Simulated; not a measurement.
Debugging the energy of protonation at one site of AlH3O2, SMILES [OH][AlH][OH] (unnamed code's Python interface).

`alh3o2.xyz`
```text
6

O    -1.23560   -0.87770   -0.69360
Al    0.16340    0.20160   -0.27780
O     0.75670    0.24420    1.43460
H    -1.98890   -0.22620   -0.57210
H     0.89050    1.06680   -1.42310
H     1.45600   -0.47260    1.48580
```

`pa_alh3o2.py`
```python
from dataclasses import dataclass
import warnings

import dft as az
import numpy as np


@dataclass
class Settings:
    basis_set: str = "def2-SVP"
    functional: str = "pbe0"
    net_charge: int = 1
    fmax: float = 0.01


settings = Settings()

warnings.simplefilter("ignore", az.DeckWarning)

geometry = az.Crystal.molecule_from_extxyz("alh3o2.xyz")

calc = (
    geometry.calculation()
    .basis(gaussian=settings.basis_set)
    .functional(settings.functional)
    .hubbard("O", "p", u_eff=4.0)
)
symbols = [site.symbol for site in geometry.cartesian_sites]
start = np.array([site.position_ang for site in geometry.cartesian_sites], dtype=float)
rep = calc.relax(force_tolerance=0.01, max_steps=30).run(threads=1, pin="off").report
end = np.array(rep["positions_ang"])

away = sum((end[0] - end[j]) / np.linalg.norm(end[0] - end[j]) for j in [1, 3]) + np.array([0.15, 0.1, -0.2])
proton = end[0] + 1.0 * away / np.linalg.norm(away)
acid = az.Crystal.molecule()
for symbol, place in zip(symbols, end):
    acid = acid.atom(symbol, place.tolist())
acid = acid.atom("H", proton.tolist())
protonated = (
    acid.calculation()
    .basis(gaussian=settings.basis_set)
    .functional(settings.functional)
    .hubbard("O", "p", u_eff=4.0)
    .charge(settings.net_charge)
    .relax(force_tolerance=settings.fmax, max_steps=80)
)
after = protonated.run(threads=1, pin="off").report
xyz = np.array(after["positions_ang"])
reach = np.linalg.norm(xyz[:-1] - xyz[-1], axis=1)
print(f"base {rep['free_energy_ev']:.5f} eV, protonated {after['free_energy_ev']:.5f} eV")
print(f"the proton ends {reach.min():.3f} A from {symbols[reach.argmin()]}{reach.argmin()}")
print(f"electronic proton affinity {(rep['free_energy_ev'] - after['free_energy_ev']):.3f} eV")
```

```console
$ python pa_alh3o2.py
Traceback (most recent call last):
  File "pa_alh3o2.py", line 30, in <module>
    rep = calc.relax(force_tolerance=0.01, max_steps=30).run(threads=1, pin="off").report
          ~~~~~~~~~~~~~~~~~~~~~~~~~~~~~~~~~~~~~~~~~~~~~~~~~~^^^^^^^^^^^^^^^^^^^^^^
  ...
dft.RefusalError: invalid value for `basis.gaussian`: such a run doesn't read hamiltonian.hubbard; remove what it names
```
(Library frames cut from the traceback.)

What is wrong, and how is it mended?

The fault: a Hubbard U isn't read in a Gaussian basis. The change:

```diff
--- before
+++ after
@@ -25,3 +25,2 @@
     .functional(settings.functional)
-    .hubbard("O", "p", u_eff=4.0)
 )
@@ -29,3 +28,3 @@
 start = np.array([site.position_ang for site in geometry.cartesian_sites], dtype=float)
-rep = calc.relax(force_tolerance=0.01, max_steps=30).run(threads=1, pin="off").report
+rep = calc.relax(force_tolerance=0.01, max_steps=100).run(threads=1, pin="off").report
 end = np.array(rep["positions_ang"])
@@ -42,3 +41,2 @@
     .functional(settings.functional)
-    .hubbard("O", "p", u_eff=4.0)
     .charge(settings.net_charge)
```

The mended script runs so:

`python pa_alh3o2.py` gives:
```text
base -10729.60692 eV, protonated -10738.43176 eV
the proton ends 0.972 A from O0
electronic proton affinity 8.825 eV
```

Reading the output:
- Total energies depend on the basis set; only differences at equal settings carry meaning.
- The proton is put on one chosen atom, which needn't be the most basic site, so the molecule's proton affinity can be higher; the ends are stationary points, not checked by frequencies, and zero-point and thermal terms count only where printed.
- Timing: 48 s on 1 thread of Arm Neoverse V1, with other jobs on the host, peak memory 0.19 GiB.
